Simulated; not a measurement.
**CHAlSi (triplet): geometry optimisation**

Computed with an electronic-structure code, Gaussian basis. Level: UKS PBE0/def2-TZVP.

## (1) The system as given

4 atoms, charge 0, spin multiplicity 3.

Atoms are counted from 1 here; the program's logs count them from 0.

Bond lengths: Al1–Si2 2.374 Å, Si2–C3 1.748 Å, C3–H4 1.088 Å. Angles: Al1–Si2–C3 176.6°, Si2–C3–H4 125.4°.

The start was built by rule and, where that kept it together, relaxed with GFN2-xTB. Sticks and bond lists go by distance. 

## (2) Relaxation

The input, in.yaml:

```yaml
crystal:
  periodic: [false, false, false]
  atoms:
    - {symbol: Al, position_ang: [-2.821075, -0.201952, -0.002035]}
    - {symbol: Si, position_ang: [-0.446888, -0.166888, -0.001139]}
    - {symbol: C, position_ang: [1.299275, -0.244567, -0.001108]}
    - {symbol: H, position_ang: [1.968689, 0.613407, 0.004281]}
basis:
  gaussian: {orbitals: def2-TZVP}
magnetization: {spin_polarized: true, initial_magnetization: 2}
hamiltonian: {xc: pbe0}
relax: {f_tol: 0.004, max_steps: 80}
```

Launch:

```sh
$ dft run in.yaml --threads 1 --pin off --events-out ev --progress --plain --max-ram 2176MiB
```

Q: Estimate wall time and peak memory on 1 thread of Arm Neoverse V1, shared host.

About 3.1 min, with a peak of 0.3 GiB.
